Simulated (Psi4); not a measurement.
# HF (SMILES F): MP4/pcseg-0

Aim: the energy change on altering one bond length of HF at MP4/pcseg-0, from 2 runs. 

The calculation is run with Psi4 1.11.

2 further runs of the same task are left out: 2 that didn't finish.

## 1. The structure to begin with

HF has 2 atoms, charge 0, and is taken as a singlet. As SMILES, `F`. The coordinates come from a PBE0-D4/def2-TZVP relaxation.

Bond lengths: F1–H2 0.920 Å.

## 2. The energy at MP4/pcseg-0

The input, calc.dat:

```
memory 1600 MB

molecule {
  0 1
  F     -0.390000     0.144600    -0.196400
  H      0.390000    -0.144600     0.196400
}

set basis pcseg-0
set scf_type pk
set freeze_core true

energy('mp4')
print_variables()
```

On the command line:

```console
$ psi4 calc.dat calc.out -n 1
```

calc.out:

```text
[...]
  Running in c2v symmetry.
[...]
  Nuclear repulsion =    5.176952311050555
[...]
  Multiplicity = 1
[...]
  Nalpha       = 5
  Nbeta        = 5
[...]
    Number of basis functions: 11
[...]
   @RHF iter   1:   -99.66276489885422   -3.26605e-01   4.00469e-02 ADIIS/DIIS
[...]
   @RHF iter   9:   -99.70050430331682   -1.13687e-13   1.26588e-09 DIIS
[...]
    Orbital Energies [Eh]
    ---------------------
    Doubly Occupied:
       1A1   -26.259653     2A1    -1.569367     3A1    -0.725908
       1B1    -0.622131     1B2    -0.622131
[...]
  @RHF Final Energy:   -99.70050430331682
   => Energetics <=
    Nuclear Repulsion Energy =              5.1769523110505551
    One-Electron Energy =                -150.1565327432477090
    Two-Electron Energy =                  45.2790761288803552
    Total Energy =                        -99.7005043033168192
[...]
 Multipole Moments:
 ------------------------------------------------------------------------------------
     Multipole            Electronic (a.u.)      Nuclear  (a.u.)        Total (a.u.)
 ------------------------------------------------------------------------------------
 L = 1.  Multiply by 2.5417464519 to convert [e a0] to [Debye]
 Dipole X            :          0.0000000            0.0000000            0.0000000
 Dipole Y            :          0.0000000           -0.0000000           -0.0000000
 Dipole Z            :          0.0255196            0.8627082            0.8882278
 Magnitude           :                                                    0.8882278
[...]
      * MP2 total energy:                    -99.828399943173
[...]
      * MP3 total energy:                    -99.827877383537
[...]
```

It took 2.6 s on 1 thread of AMD EPYC 7R43 (Zen 3), shared host; peak memory 0.17 GiB.

## 3. The distorted shape at the same level

The input, run.py:

```python
import psi4

psi4.set_memory(1600000000)
psi4.set_num_threads(1)
psi4.core.set_output_file('fh.out', False)

molecule = psi4.geometry("""
0 1
F     -0.468036     0.173533    -0.235698
H      0.390000    -0.144600     0.196400
""")

psi4.set_options(dict(scf_type='pk', freeze_core=True))

e_tot = psi4.energy("mp4/pcseg-0")
print(f'total energy {e_tot:.8f} hartree = {e_tot * 27.211386:.5f} eV')
```

On the command line:

```console
$ python run.py
```

fh.out:

```text
[...]
  Running in c2v symmetry.
[...]
  Nuclear repulsion =    4.706123587955160
[...]
  Multiplicity = 1
[...]
  Nalpha       = 5
  Nbeta        = 5
[...]
    Number of basis functions: 11
[...]
   @RHF iter   1:   -99.65361729556992   -3.87911e-01   4.09956e-02 ADIIS/DIIS
[...]
   @RHF iter   9:   -99.69736093771726   -8.52651e-14   1.50527e-09 DIIS
[...]
    Orbital Energies [Eh]
    ---------------------
    Doubly Occupied:
       1A1   -26.260084     2A1    -1.537851     3A1    -0.692311
       1B2    -0.612949     1B1    -0.612949
[...]
  @RHF Final Energy:   -99.69736093771726
   => Energetics <=
    Nuclear Repulsion Energy =              4.7061235879551599
    One-Electron Energy =                -149.3746821610983488
    Two-Electron Energy =                  44.9711976354259306
    Total Energy =                        -99.6973609377172636
[...]
 Multipole Moments:
 ------------------------------------------------------------------------------------
     Multipole            Electronic (a.u.)      Nuclear  (a.u.)        Total (a.u.)
 ------------------------------------------------------------------------------------
 L = 1.  Multiply by 2.5417464519 to convert [e a0] to [Debye]
 Dipole X            :          0.0000000           -0.0000000           -0.0000000
 Dipole Y            :          0.0000000            0.0000000            0.0000000
 Dipole Z            :         -0.0133481            0.9490187            0.9356706
 Magnitude           :                                                    0.9356706
[...]
      * MP2 total energy:                    -99.829150976373
[...]
      * MP3 total energy:                    -99.828359189278
[...]
```

On the terminal:

```text
total energy -99.83285194 hartree = -2716.59027 eV
```

Run time: 2.6 s. Hardware: 1 thread of AMD EPYC 7R43 (Zen 3), shared host; peak memory 0.17 GiB.

## 4. What came out

Level: MP4/pcseg-0, 1 core orbital frozen.

```
                                                         quantity         value
                                        first shape: total energy  -99.83169 Eh
                 first shape: HOMO energy (Hartree–Fock orbitals)     -16.93 eV
                 first shape: LUMO energy (Hartree–Fock orbitals)       5.28 eV
               first shape: HOMO–LUMO gap (Hartree–Fock orbitals)      22.21 eV
          first shape: correlation energy (1 core orbital frozen)    -131.2 mEh
                                    distorted shape: total energy  -99.83285 Eh
             distorted shape: HOMO energy (Hartree–Fock orbitals)     -16.68 eV
             distorted shape: LUMO energy (Hartree–Fock orbitals)       4.65 eV
           distorted shape: HOMO–LUMO gap (Hartree–Fock orbitals)      21.33 eV
      distorted shape: correlation energy (1 core orbital frozen)    -135.5 mEh
energy change with the F1–H2 bond stretched from 0.920 to 1.012 Å     -0.032 eV
```

**Reading.** With the F1–H2 bond stretched from 0.920 to 1.012 Å the energy falls by 0.03 eV (0.7 kcal/mol). The first shape isn't relaxed at this level, so the change isn't measured from a minimum.
